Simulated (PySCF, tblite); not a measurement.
# SiH2F−: changes of charge, part 3 of 3

tblite 0.8.0 and PySCF 2.14.0. Atoms count from 0. The steps go on from the part before.

## 21. Single point (SiH2F radical): wavefunction

Geometry: PBE0-D3(BJ)/ma-def2-SVP, that of another charge or spin state.

Job settings and geometry (Å):

```
{"job": {"kind": "sp", "xc": "MP2", "basis": "jun-cc-pV(T+d)Z", "grid": 2}, "charge": 0, "multiplicity": 2}
F      1.485761    -0.204921    -0.145024
Si    -0.064800     0.014579     0.611690
H     -0.856038    -1.016731    -0.252597
H     -0.542782     1.217604    -0.260400
```

Level: wavefunction single point, frozen core, gas phase.

Standard output:

```text
final grid: 34280 points
cycle   1  E = -389.5688304275  dE = -3.466e-02  |g| = 5.567e-02  |ddm| = 3.189e-01
cycle   2  E = -389.5716384531  dE = -2.808e-03  |g| = 2.030e-02  |ddm| = 7.818e-02
cycle   3  E = -389.5721411593  dE = -5.027e-04  |g| = 9.637e-03  |ddm| = 2.969e-02
cycle   4  E = -389.5722868238  dE = -1.457e-04  |g| = 4.268e-03  |ddm| = 1.882e-02
cycle   5  E = -389.5723040137  dE = -1.719e-05  |g| = 1.014e-03  |ddm| = 6.189e-03
cycle   6  E = -389.5723058587  dE = -1.845e-06  |g| = 3.443e-04  |ddm| = 2.338e-03
cycle   7  E = -389.5723061179  dE = -2.592e-07  |g| = 1.239e-04  |ddm| = 8.534e-04
cycle   8  E = -389.5723061505  dE = -3.258e-08  |g| = 3.871e-05  |ddm| = 3.042e-04
cycle   9  E = -389.5723061534  dE = -2.942e-09  |g| = 1.561e-05  |ddm| = 8.386e-05
converged SCF energy = -389.5723061534
E(HF, exact integrals) = -389.5723392482
E(MP2) = -389.9400011486
```

Wall time 3.1 s (1 thread of Intel Xeon at 2.80GHz, shared host); peak memory 0.52 GiB.

## 22. Single point (SiH2F−): wavefunction

Geometry: PBE0-D3(BJ)/ma-def2-SVP, that of another charge or spin state.

Job settings and geometry (Å):

```
{"job": {"kind": "sp", "xc": "MP2", "basis": "jun-cc-pV(T+d)Z", "grid": 2}, "charge": -1, "multiplicity": 1}
F      1.493708    -0.192016    -0.074750
Si    -0.073459     0.019556     0.366411
H     -0.851957    -1.133718    -0.182393
H     -0.525672     1.326333    -0.203652
```

With the program's defaults for keys left out, this is: wavefunction single point, frozen core, gas phase.

Standard output:

```text
final grid: 34280 points
cycle   1  E = -389.5457904507  dE = -2.308e-01  |g| = 4.748e-01  |ddm| = 1.454e+00
cycle   2  E = -389.5822728420  dE = -3.648e-02  |g| = 3.364e-01  |ddm| = 5.143e-01
cycle   3  E = -389.5976043442  dE = -1.533e-02  |g| = 3.508e-02  |ddm| = 1.593e-01
cycle   4  E = -389.5985388998  dE = -9.346e-04  |g| = 9.275e-03  |ddm| = 1.339e-01
cycle   5  E = -389.5986904811  dE = -1.516e-04  |g| = 4.684e-03  |ddm| = 6.151e-02
cycle   6  E = -389.5987255794  dE = -3.510e-05  |g| = 1.777e-03  |ddm| = 3.040e-02
cycle   7  E = -389.5987336702  dE = -8.091e-06  |g| = 5.117e-04  |ddm| = 1.727e-02
cycle   8  E = -389.5987344687  dE = -7.985e-07  |g| = 1.754e-04  |ddm| = 6.302e-03
cycle   9  E = -389.5987345719  dE = -1.032e-07  |g| = 5.542e-05  |ddm| = 2.622e-03
cycle  10  E = -389.5987345808  dE = -8.876e-09  |g| = 1.631e-05  |ddm| = 5.964e-04
converged SCF energy = -389.5987345808
E(HF, exact integrals) = -389.5987653985
E(MP2) = -389.9938915592
```

Wall time 2.1 s (1 thread of Intel Xeon at 2.80GHz, shared host); peak memory 0.52 GiB.

## 23. Single point (SiH₂F radical, F[SiH2]): wavefunction

Geometry: PBE0-D3(BJ)/ma-def2-SVP.

Job settings and geometry (Å):

```
{"job": {"kind": "sp", "xc": "MP2", "basis": "jun-cc-pV(T+d)Z", "grid": 2}, "charge": 0, "multiplicity": 2}
F      1.493708    -0.192016    -0.074750
Si    -0.073459     0.019556     0.366411
H     -0.851957    -1.133718    -0.182393
H     -0.525672     1.326333    -0.203652
```

Level: wavefunction single point, frozen core, gas phase.

Standard output:

```text
final grid: 34280 points
cycle   1  E = -389.6000701698  dE = -3.593e-02  |g| = 5.773e-02  |ddm| = 3.534e-01
cycle   2  E = -389.6033767835  dE = -3.307e-03  |g| = 2.034e-02  |ddm| = 8.871e-02
cycle   3  E = -389.6040233864  dE = -6.466e-04  |g| = 9.700e-03  |ddm| = 3.665e-02
cycle   4  E = -389.6042138987  dE = -1.905e-04  |g| = 4.028e-03  |ddm| = 2.447e-02
cycle   5  E = -389.6042325657  dE = -1.867e-05  |g| = 1.288e-03  |ddm| = 7.032e-03
cycle   6  E = -389.6042358618  dE = -3.296e-06  |g| = 4.360e-04  |ddm| = 3.578e-03
cycle   7  E = -389.6042363630  dE = -5.012e-07  |g| = 1.468e-04  |ddm| = 1.283e-03
cycle   8  E = -389.6042364291  dE = -6.602e-08  |g| = 4.196e-05  |ddm| = 4.260e-04
cycle   9  E = -389.6042364343  dE = -5.278e-09  |g| = 1.420e-05  |ddm| = 1.254e-04
converged SCF energy = -389.6042364343
E(HF, exact integrals) = -389.6042785574
E(MP2) = -389.9667510244
```

It took 3.1 s on 1 thread of Intel Xeon at 2.80GHz, shared host; peak memory 0.52 GiB.

## 24. Changes of charge: MP2/jun-cc-pV(T+d)Z

This step combines the energies above: geometries from PBE0-D3(BJ)/ma-def2-SVP, zero-point and thermal terms from PBE0-D3(BJ)/ma-def2-SVP.

Job settings and geometry (Å):

```
{"job": {"kind": "rx", "dirs": [1], "geom": {"xc": "PBE0", "basis": "ma-def2-SVP", "d3": "d3bj", "grid": 1}, "hess": 1, "level": {"xc": "MP2", "basis": "jun-cc-pV(T+d)Z"}}, "charge": -1, "multiplicity": 1}
F      1.485761    -0.204921    -0.145024
Si    -0.064800     0.014579     0.611690
H     -0.856038    -1.016731    -0.252597
H     -0.542782     1.217604    -0.260400
```

Output (the driver's rows laid out field by field):

```text
ionisation and electron attachment, MP2/jun-cc-pV(T+d)Z // PBE0-D3(BJ)/ma-def2-SVP

row 1
  change                  oxidation
  charge                  0
  multiplicity            2
  vertical_ev             1.9255
  vertical_s2             0.756
  formula                 FH2Si
  smiles                  F[SiH2]
  kept                    yes
  pieces                  1
  point_group             Cs
  adiabatic_electronic_ev 1.1976
  adiabatic_ev            1.2465
  free_energy_ev          1.2333
  s2                      0.754
  bonds_moved             0 1 1.739 1.642; 1 2 1.561 1.496; 1 3 1.561 1.496
  spin_on                 1 Si 0.901
  charge_moved            1 Si 0.753; 2 H 0.085; 3 H 0.085
  vertical_back_ev        0.7385
  relaxation_parent_ev    0.4591
  relaxation_ion_ev       0.7279
  reorganisation_ev       1.187
```

Run time: 11 s. Hardware: 1 thread of Intel Xeon at 2.80GHz, shared host; peak memory 0.52 GiB.

Energy taken up on oxidation, or given off on reduction (eV; adiabatic with zero-point energy):

```
                    change  product  vertical  adiabatic  free energy  reorganisation  ⟨S²⟩
oxidation (multiplicity 2)  F[SiH2]      1.93       1.25         1.23            1.19  0.75
```

A SMILES label fixes atoms and charge, not where charge and spin end up.

On oxidation to multiplicity 2 charge changes most on Si1 (+0.75 e), H2 (+0.09 e), H3 (+0.09 e); the spin sits on Si1 (0.90); the bond F0–Si1 goes from 1.739 to 1.642 Å.

## 25. Single point (SiH2F−): HF/jun-cc-pV(T+d)Z

Geometry: PBE0-D3(BJ)/ma-def2-SVP.

Job settings and geometry (Å):

```
{"job": {"kind": "sp", "xc": "HF", "basis": "jun-cc-pV(T+d)Z", "grid": 2}, "charge": -1, "multiplicity": 1}
F      1.485761    -0.204921    -0.145024
Si    -0.064800     0.014579     0.611690
H     -0.856038    -1.016731    -0.252597
H     -0.542782     1.217604    -0.260400
```

Standard output:

```text
final grid: 34280 points
cycle   1  E = -389.5571432351  dE = -3.998e-01  |g| = 5.022e-01  |ddm| = 1.293e+00
cycle   2  E = -389.5924611867  dE = -3.532e-02  |g| = 3.841e-01  |ddm| = 4.804e-01
cycle   3  E = -389.6123599343  dE = -1.990e-02  |g| = 3.218e-02  |ddm| = 1.522e-01
cycle   4  E = -389.6132156244  dE = -8.557e-04  |g| = 8.094e-03  |ddm| = 1.180e-01
cycle   5  E = -389.6132988795  dE = -8.326e-05  |g| = 2.941e-03  |ddm| = 4.141e-02
cycle   6  E = -389.6133120279  dE = -1.315e-05  |g| = 9.620e-04  |ddm| = 1.702e-02
cycle   7  E = -389.6133136376  dE = -1.610e-06  |g| = 2.962e-04  |ddm| = 5.909e-03
cycle   8  E = -389.6133137867  dE = -1.491e-07  |g| = 7.299e-05  |ddm| = 1.968e-03
cycle   9  E = -389.6133137965  dE = -9.834e-09  |g| = 1.860e-05  |ddm| = 4.624e-04
converged SCF energy = -389.6133137965
```

Run time: 0.33 s. Hardware: 1 thread of Intel Xeon at 2.80GHz, shared host.

## 26. Single point (SiH₂F radical): HF/jun-cc-pV(T+d)Z

Geometry: PBE0-D3(BJ)/ma-def2-SVP, that of another charge or spin state.

Job settings and geometry (Å):

```
{"job": {"kind": "sp", "xc": "HF", "basis": "jun-cc-pV(T+d)Z", "grid": 2}, "charge": 0, "multiplicity": 2}
F      1.485761    -0.204921    -0.145024
Si    -0.064800     0.014579     0.611690
H     -0.856038    -1.016731    -0.252597
H     -0.542782     1.217604    -0.260400
```

Standard output:

```text
final grid: 34280 points
cycle   1  E = -389.5688304275  dE = -3.466e-02  |g| = 5.567e-02  |ddm| = 3.189e-01
cycle   2  E = -389.5716384531  dE = -2.808e-03  |g| = 2.030e-02  |ddm| = 7.818e-02
cycle   3  E = -389.5721411593  dE = -5.027e-04  |g| = 9.637e-03  |ddm| = 2.969e-02
cycle   4  E = -389.5722868238  dE = -1.457e-04  |g| = 4.268e-03  |ddm| = 1.882e-02
cycle   5  E = -389.5723040137  dE = -1.719e-05  |g| = 1.014e-03  |ddm| = 6.189e-03
cycle   6  E = -389.5723058587  dE = -1.845e-06  |g| = 3.443e-04  |ddm| = 2.338e-03
cycle   7  E = -389.5723061179  dE = -2.592e-07  |g| = 1.239e-04  |ddm| = 8.534e-04
cycle   8  E = -389.5723061505  dE = -3.258e-08  |g| = 3.871e-05  |ddm| = 3.042e-04
cycle   9  E = -389.5723061534  dE = -2.942e-09  |g| = 1.561e-05  |ddm| = 8.386e-05
converged SCF energy = -389.5723061534
```

It took 0.43 s on 1 thread of Intel Xeon at 2.80GHz, shared host.

## 27. Single point (SiH₂F−): HF/jun-cc-pV(T+d)Z

Geometry: PBE0-D3(BJ)/ma-def2-SVP, that of another charge or spin state.

Job settings and geometry (Å):

```
{"job": {"kind": "sp", "xc": "HF", "basis": "jun-cc-pV(T+d)Z", "grid": 2}, "charge": -1, "multiplicity": 1}
F      1.493708    -0.192016    -0.074750
Si    -0.073459     0.019556     0.366411
H     -0.851957    -1.133718    -0.182393
H     -0.525672     1.326333    -0.203652
```

Standard output:

```text
final grid: 34280 points
cycle   1  E = -389.5457904507  dE = -2.308e-01  |g| = 4.748e-01  |ddm| = 1.454e+00
cycle   2  E = -389.5822728420  dE = -3.648e-02  |g| = 3.364e-01  |ddm| = 5.143e-01
cycle   3  E = -389.5976043442  dE = -1.533e-02  |g| = 3.508e-02  |ddm| = 1.593e-01
cycle   4  E = -389.5985388998  dE = -9.346e-04  |g| = 9.275e-03  |ddm| = 1.339e-01
cycle   5  E = -389.5986904811  dE = -1.516e-04  |g| = 4.684e-03  |ddm| = 6.151e-02
cycle   6  E = -389.5987255794  dE = -3.510e-05  |g| = 1.777e-03  |ddm| = 3.040e-02
cycle   7  E = -389.5987336702  dE = -8.091e-06  |g| = 5.117e-04  |ddm| = 1.727e-02
cycle   8  E = -389.5987344687  dE = -7.985e-07  |g| = 1.754e-04  |ddm| = 6.302e-03
cycle   9  E = -389.5987345719  dE = -1.032e-07  |g| = 5.542e-05  |ddm| = 2.622e-03
cycle  10  E = -389.5987345808  dE = -8.876e-09  |g| = 1.631e-05  |ddm| = 5.964e-04
converged SCF energy = -389.5987345808
```

It took 0.35 s on 1 thread of Intel Xeon at 2.80GHz, shared host.

## 28. Single point (SiH₂F radical, F[SiH2]): HF/jun-cc-pV(T+d)Z

Geometry: PBE0-D3(BJ)/ma-def2-SVP.

Job settings and geometry (Å):

```
{"job": {"kind": "sp", "xc": "HF", "basis": "jun-cc-pV(T+d)Z", "grid": 2}, "charge": 0, "multiplicity": 2}
F      1.493708    -0.192016    -0.074750
Si    -0.073459     0.019556     0.366411
H     -0.851957    -1.133718    -0.182393
H     -0.525672     1.326333    -0.203652
```

Standard output:

```text
final grid: 34280 points
cycle   1  E = -389.6000701698  dE = -3.593e-02  |g| = 5.773e-02  |ddm| = 3.534e-01
cycle   2  E = -389.6033767835  dE = -3.307e-03  |g| = 2.034e-02  |ddm| = 8.871e-02
cycle   3  E = -389.6040233864  dE = -6.466e-04  |g| = 9.700e-03  |ddm| = 3.665e-02
cycle   4  E = -389.6042138987  dE = -1.905e-04  |g| = 4.028e-03  |ddm| = 2.447e-02
cycle   5  E = -389.6042325657  dE = -1.867e-05  |g| = 1.288e-03  |ddm| = 7.032e-03
cycle   6  E = -389.6042358618  dE = -3.296e-06  |g| = 4.360e-04  |ddm| = 3.578e-03
cycle   7  E = -389.6042363630  dE = -5.012e-07  |g| = 1.468e-04  |ddm| = 1.283e-03
cycle   8  E = -389.6042364291  dE = -6.602e-08  |g| = 4.196e-05  |ddm| = 4.260e-04
cycle   9  E = -389.6042364343  dE = -5.278e-09  |g| = 1.420e-05  |ddm| = 1.254e-04
converged SCF energy = -389.6042364343
```

Run time: 0.43 s. Hardware: 1 thread of Intel Xeon at 2.80GHz, shared host.

## 29. Changes of charge: HF/jun-cc-pV(T+d)Z

This step combines the energies above: geometries from PBE0-D3(BJ)/ma-def2-SVP, zero-point and thermal terms from PBE0-D3(BJ)/ma-def2-SVP.

Job settings and geometry (Å):

```
{"job": {"kind": "rx", "dirs": [1], "geom": {"xc": "PBE0", "basis": "ma-def2-SVP", "d3": "d3bj", "grid": 1}, "hess": 1, "level": {"xc": "HF", "basis": "jun-cc-pV(T+d)Z"}}, "charge": -1, "multiplicity": 1}
F      1.485761    -0.204921    -0.145024
Si    -0.064800     0.014579     0.611690
H     -0.856038    -1.016731    -0.252597
H     -0.542782     1.217604    -0.260400
```

Output (the driver's rows laid out field by field):

```text
ionisation and electron attachment, HF/jun-cc-pV(T+d)Z // PBE0-D3(BJ)/ma-def2-SVP

row 1
  change                  oxidation
  charge                  0
  multiplicity            2
  vertical_ev             1.1159
  vertical_s2             0.756
  formula                 FH2Si
  smiles                  F[SiH2]
  kept                    yes
  pieces                  1
  point_group             Cs
  adiabatic_electronic_ev 0.247
  adiabatic_ev            0.2959
  free_energy_ev          0.2827
  s2                      0.754
  bonds_moved             0 1 1.739 1.642; 1 2 1.561 1.496; 1 3 1.561 1.496
  spin_on                 1 Si 0.901
  charge_moved            1 Si 0.753; 2 H 0.085; 3 H 0.085
  vertical_back_ev        -0.1497
  relaxation_parent_ev    0.3967
  relaxation_ion_ev       0.8689
  reorganisation_ev       1.2656
```

It took 1.7 s on 1 thread of Intel Xeon at 2.80GHz, shared host.

Energy taken up on oxidation, or given off on reduction (eV; adiabatic with zero-point energy):

```
                    change  product  vertical  adiabatic  free energy  reorganisation  ⟨S²⟩
oxidation (multiplicity 2)  F[SiH2]      1.12       0.30         0.28            1.27  0.75
```

A SMILES label fixes atoms and charge, not where charge and spin end up.

On oxidation to multiplicity 2 charge changes most on Si1 (+0.75 e), H2 (+0.09 e), H3 (+0.09 e); the spin sits on Si1 (0.90); the bond F0–Si1 goes from 1.739 to 1.642 Å.

## 30. Results

What follows sums up all 3 parts.

```
                                                quantity                                value
               strongest single infrared mode (GFN2-xTB)               1481 cm⁻¹, 2125 km/mol
                            zero-point energy (GFN2-xTB)                         8.4 kcal/mol
                                             point group                                   Cs
                    rotational constants (main isotopes)             108.99, 13.31, 13.14 GHz
energy to remove an electron (B3LYP-D3(BJ)/ma-def2-TZVP)  vertical 2.12 eV, adiabatic 1.52 eV
  energy to remove an electron (CCSD(T)/jun-cc-pV(T+d)Z)  vertical 2.05 eV, adiabatic 1.41 eV
      energy to remove an electron (MP2/jun-cc-pV(T+d)Z)  vertical 1.93 eV, adiabatic 1.25 eV
       energy to remove an electron (HF/jun-cc-pV(T+d)Z)  vertical 1.12 eV, adiabatic 0.30 eV
```

In words: All 6 modes are real, so the xTB geometry is a minimum. The strongest single mode, at 1481 cm⁻¹, moves mainly H2 and H3. GFN2-xTB is a fitted tight-binding method: band positions and strengths are rough. Its intensities can rank the bands wrongly. The optimisation took 3 steps and gained 0.043 eV; among the close pairs (by a distance rule), Si1–H3 changed most, from 1.528 to 1.561 Å (PBE0/ma-def2-SVP). At B3LYP-D3(BJ)/ma-def2-TZVP, relaxation with the zero-point term after oxidation moves the energy taken up from 2.12 eV (vertical) to 1.52 eV (adiabatic, with zero-point energy).

The anion's highest level is positive in at least one run, so there the basis alone may hold the extra electron.
